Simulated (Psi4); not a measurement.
# CH3OSi (SMILES O=C[SiH2]) at UPBE/aug-cc-pVDZ

Aim: the vertical ionisation energy of CH3OSi at UPBE/aug-cc-pVDZ, from 2 runs. 

Program for the calculation: Psi4 1.11.

1 further run of the same task is left out (set aside as unsound or not needed).

## (1) The structure to begin with

The species is CH3OSi (6 atoms), meant as a doublet with charge 0. SMILES: `O=C[SiH2]`. Geometry: relaxed at GFN2-xTB.

Bond lengths: O1–C2 1.230 Å, C2–Si3 1.846 Å, C2–H4 1.110 Å, Si3–H5 1.452 Å, Si3–H6 1.448 Å. Angles: O1–C2–Si3 124.1°, O1–C2–H4 119.3°, Si3–C2–H4 116.7°, C2–Si3–H5 118.9°, C2–Si3–H6 122.6°, H5–Si3–H6 118.6°.

## (2) Energy and gradient at UPBE/aug-cc-pVDZ

ch3osi.json reads:

```json
{
  "schema_name": "qcschema_input",
  "schema_version": 1,
  "molecule": {
    "schema_name": "qcschema_molecule",
    "schema_version": 2,
    "symbols": ["O", "C", "Si", "H", "H", "H"],
    "geometry": [-0.76628394, -3.16306138, 1.73036552, -0.45857984, -1.77522762, -0.1083191, 0.41481378, 1.59504223, 0.11189068, -0.71337161, -2.55685614, -2.03740822, 0.72246119, 3.03707334, -2.20230572, 0.80096042, 2.86304846, 2.50575794],
    "molecular_charge": 0,
    "molecular_multiplicity": 2,
    "fix_symmetry": "c1"
  },
  "driver": "gradient",
  "model": {
    "method": "pbe",
    "basis": "aug-cc-pVDZ"
  },
  "keywords": {
    "reference": "uks",
    "puream": true,
    "e_convergence": 1e-09,
    "d_convergence": 1e-08,
    "scf_type": "pk",
    "dft_radial_points": 99,
    "dft_spherical_points": 590,
    "maxiter": 200,
    "scf_properties": ["DIPOLE", "MULLIKEN_CHARGES", "QUADRUPOLE"]
  }
}
```

The run is started by

```
$ psi4 --qcschema ch3osi.json -n 1 --memory 1600MB
```

stdout:

```text
[...]
  Running in c1 symmetry.
[...]
  Nuclear repulsion =   89.590700435700484
[...]
  Multiplicity = 2
[...]
  Nalpha       = 16
  Nbeta        = 15
[...]
    Number of basis functions: 100
[...]
   @UKS iter   1:  -403.89588140533215   -8.83798e-02   8.09019e-03 DIIS/ADIIS
[...]
   @UKS iter  14:  -404.28059022029811   -1.10276e-11   9.71407e-09 DIIS
[...]
   @S^2 Observed:                7.559943471E-01
[...]
    Orbital Energies [Eh]
    ---------------------
    Alpha Occupied:
       1A    -65.454644     2A    -18.783175     3A     -9.982508
       4A     -5.089447     5A     -3.504840     6A     -3.498906
       7A     -3.498560     8A     -0.964998     9A     -0.584592
      10A     -0.489421    11A     -0.411353    12A     -0.379003
      13A     -0.365095    14A     -0.347439    15A     -0.213939
      16A     -0.198083
    Alpha Virtual:
      17A     -0.078481    18A     -0.033757    19A     -0.019369
      20A     -0.005178    21A      0.008855    22A      0.013620
      23A      0.021288    24A      0.029052    25A      0.051914
[...]
  @UKS Final Energy:  -404.28059022029811
   => Energetics <=
    Nuclear Repulsion Energy =             89.5907004357004837
    One-Electron Energy =                -735.1144736288872537
    Two-Electron Energy =                 276.9168099042083782
    DFT Exchange-Correlation Energy =     -35.6736269313196956
    Empirical Dispersion Energy =           0.0000000000000000
    VV10 Nonlocal Energy =                  0.0000000000000000
    Total Energy =                       -404.2805902202981088
[...]
 Multipole Moments:
 ------------------------------------------------------------------------------------
     Multipole            Electronic (a.u.)      Nuclear  (a.u.)        Total (a.u.)
 ------------------------------------------------------------------------------------
 L = 1.  Multiply by 2.5417464519 to convert [e a0] to [Debye]
 Dipole X            :         -0.3362736            0.5406274            0.2043538
 Dipole Y            :         -1.4189780            2.2775816            0.8586036
 Dipole Z            :          0.9566444           -1.5614253           -0.6047809
 Magnitude           :                                                    1.0699161
 L = 2.  Multiply by 1.3450342976 to convert [e a0^2] to [Debye ang]
 Quadrupole XX       :        -29.1688292            9.8847132          -19.2841160
 Quadrupole XY       :        -39.4822768           39.1380087           -0.3442680
[...]
  Mulliken Charges: (a.u.)
   Center  Symbol    Alpha    Beta     Spin     Total
       1     O     4.30081  4.11924  0.18158 -0.42005
       2     C     2.78136  2.75247  0.02890  0.46617
       3    SI     7.63793  6.79008  0.84785 -0.42800
       4     H     0.63292  0.64870 -0.01578 -0.28162
       5     H     0.31299  0.34377 -0.03078  0.34325
       6     H     0.33399  0.34575 -0.01176  0.32026
   Total alpha = 16.00000, Total beta = 15.00000, Total charge =  0.00000
[...]
  -Total Gradient:
     Atom            X                  Y                   Z
    ------   -----------------  -----------------  -----------------
       1        0.001441952124     0.006907965048    -0.011877508706
       2        0.001412546729     0.005267692707    -0.000235126104
       3        0.000950565034     0.003701134113     0.002260512951
       4        0.000811406188     0.002062024419     0.011496800324
       5       -0.002171936781    -0.010092913180     0.015116234851
       6       -0.002443688473    -0.007843551806    -0.016752666619
[...]
```

The result, in JSON:

```text
{
 "driver": "gradient",
 "model": {
  "method": "pbe",
  "basis": "aug-cc-pVDZ"
 },
 "success": true,
 "return_result": [0.001441952123529669, 0.006907965047873721, -0.011877508705934237, 0.0014125467285529617, 0.005267692707273286, -0.00023512610350651109, 0.0009505650344431554, 0.003701134113390153, 0.0022605129505223736, 0.0008114061875904785, 0.0020620244187617015, 0.01149680032384262, -0.0021719367814845535, -0.010092913179814728, 0.015116234850512084, -0.0024436884729745895, -0.007843551805636229, -0.016752666619019946],
 "properties": {
  "calcinfo_nbasis": 100,
  "calcinfo_nmo": 100,
  "calcinfo_nalpha": 16,
  "calcinfo_nbeta": 15,
  "calcinfo_natom": 6,
  "nuclear_repulsion_energy": 89.59070043570048,
  "return_energy": -404.2805902202981,
  "return_gradient": [0.001441952123529669, 0.006907965047873721, -0.011877508705934237, 0.0014125467285529617, 0.005267692707273286, -0.00023512610350651109, 0.0009505650344431554, 0.003701134113390153, 0.0022605129505223736, 0.0008114061875904785, 0.0020620244187617015, 0.01149680032384262, -0.0021719367814845535, -0.010092913179814728, 0.015116234850512084, -0.0024436884729745895, -0.007843551805636229, -0.016752666619019946],
  "scf_one_electron_energy": -735.1144736288873,
  "scf_two_electron_energy": 276.9168099042084,
  "scf_xc_energy": -35.673626931319696,
  "scf_dipole_moment": [0.20435383522830902, 0.8586036014727041, -0.6047808580633516],
  "scf_total_energy": -404.2805902202981,
  "scf_total_gradient": [0.001441952123529669, 0.006907965047873721, -0.011877508705934237, 0.0014125467285529617, 0.005267692707273286, -0.00023512610350651109, 0.0009505650344431554, 0.003701134113390153, 0.0022605129505223736, 0.0008114061875904785, 0.0020620244187617015, 0.01149680032384262, -0.0021719367814845535, -0.010092913179814728, 0.015116234850512084, -0.0024436884729745895, -0.007843551805636229, -0.016752666619019946],
  "scf_iterations": 14
 }
}
```

Run time: 32 s. Hardware: 1 thread of Intel Xeon 6975P-C (Granite Rapids), shared host; peak memory 0.81 GiB.

## (3) The singlet cation

ch3osi.in reads:

```
memory 1600 MB

molecule system {
  1 1
  O     -0.76628394    -3.16306138     1.73036552
  C     -0.45857984    -1.77522762    -0.10831910
  Si     0.41481378     1.59504223     0.11189068
  H     -0.71337161    -2.55685614    -2.03740822
  H      0.72246119     3.03707334    -2.20230572
  H      0.80096042     2.86304846     2.50575794
  units bohr
  symmetry c1
  no_reorient
  no_com
}

set basis aug-cc-pVDZ
set reference rks
set puream true
set e_convergence 1e-09
set d_convergence 1e-08
set scf_type pk
set dft_radial_points 99
set dft_spherical_points 590

e_tot, wfn = gradient("pbe", return_wfn=True)
oeprop(wfn, "QUADRUPOLE", "WIBERG_LOWDIN_INDICES", "DIPOLE")
print_variables()
```

The run is started by

```
$ psi4 -i ch3osi.in -o ch3osi.out -n 1
```

ch3osi.out:

```text
[...]
  Running in c1 symmetry.
[...]
  Nuclear repulsion =   89.590700435700484
[...]
  Multiplicity = 1
[...]
  Nalpha       = 15
  Nbeta        = 15
[...]
    Number of basis functions: 100
[...]
   @RKS iter   1:  -403.82125558955198   -1.37540e-02   5.26166e-03 DIIS/ADIIS
[...]
   @RKS iter  12:  -403.96732256595521   -7.84439e-12   5.48977e-09 DIIS
[...]
    Orbital Energies [Eh]
    ---------------------
    Doubly Occupied:
       1A    -65.760926     2A    -19.035924     3A    -10.223195
       4A     -5.389196     5A     -3.809438     6A     -3.796472
       7A     -3.795983     8A     -1.203722     9A     -0.831823
      10A     -0.727442    11A     -0.647056    12A     -0.617276
      13A     -0.597967    14A     -0.588372    15A     -0.446864
[...]
  @RKS Final Energy:  -403.96732256595521
   => Energetics <=
    Nuclear Repulsion Energy =             89.5907004357004837
    One-Electron Energy =                -726.9966102871958356
    Two-Electron Energy =                 268.8273381654382206
    DFT Exchange-Correlation Energy =     -35.3887508798980619
    Empirical Dispersion Energy =           0.0000000000000000
    VV10 Nonlocal Energy =                  0.0000000000000000
    Total Energy =                       -403.9673225659552145
[...]
  -Total Gradient:
     Atom            X                  Y                   Z
    ------   -----------------  -----------------  -----------------
       1       -0.004354903143    -0.017303719112     0.003424766984
       2        0.013007792396     0.051092001597    -0.004652940917
       3       -0.004665288331    -0.017459157468    -0.005794810857
       4        0.000497932630     0.000975616784     0.009067326382
       5       -0.002013311037    -0.009504481727     0.015961739499
       6       -0.002471276180    -0.007797490305    -0.017998020441
[...]
 Multipole Moments:
 ------------------------------------------------------------------------------------
     Multipole            Electronic (a.u.)      Nuclear  (a.u.)        Total (a.u.)
 ------------------------------------------------------------------------------------
 L = 1.  Multiply by 2.5417464519 to convert [e a0] to [Debye]
 Dipole X            :          2.5977814           -2.2643076            0.3334738
 Dipole Y            :         11.6169013          -10.2819999            1.3349015
 Dipole Z            :        -13.4479978           13.0255231           -0.4224748
 Magnitude           :                                                    1.4393233
 L = 2.  Multiply by 1.3450342976 to convert [e a0^2] to [Debye ang]
 Quadrupole XX       :        -24.3052029           10.0406749          -14.2645281
 Quadrupole XY       :        -39.4809761           39.8493083            0.3683322
[...]
```

It took 23 s on 1 thread of Intel Xeon 6975P-C (Granite Rapids), shared host; peak memory 0.81 GiB.

## (4) Results

Level: UPBE/aug-cc-pVDZ.

```
                                          quantity          value
                      doublet CH3OSi: total energy  -404.28059 Eh
                     doublet CH3OSi: dipole moment         2.72 D
doublet CH3OSi: HOMO energy (highest over α and β)       -5.39 eV
 doublet CH3OSi: LUMO energy (lowest over α and β)       -4.16 eV
                              doublet CH3OSi: ⟨S²⟩          0.756
          doublet CH3OSi: largest force on an atom     0.959 eV/Å
                      singlet cation: total energy  -403.96732 Eh
                       singlet cation: HOMO energy      -12.16 eV
                       singlet cation: LUMO energy      -11.60 eV
                     singlet cation: HOMO–LUMO gap        0.56 eV
          singlet cation: largest force on an atom     2.722 eV/Å
vertical ionisation energy (to the singlet cation)       8.524 eV
```

**Reading.** The vertical ionisation energy comes to 8.52 eV (197 kcal/mol). The largest force (doublet CH3OSi) is 0.96 eV/Å: the shape isn't a stationary point for this species at this level. Only the singlet of the ionised species was computed; a triplet could lie lower. Mulliken charges (doublet CH3OSi) run from -0.43 on Si3 to +0.47 on C2; in a basis this large or diffuse they mean little.
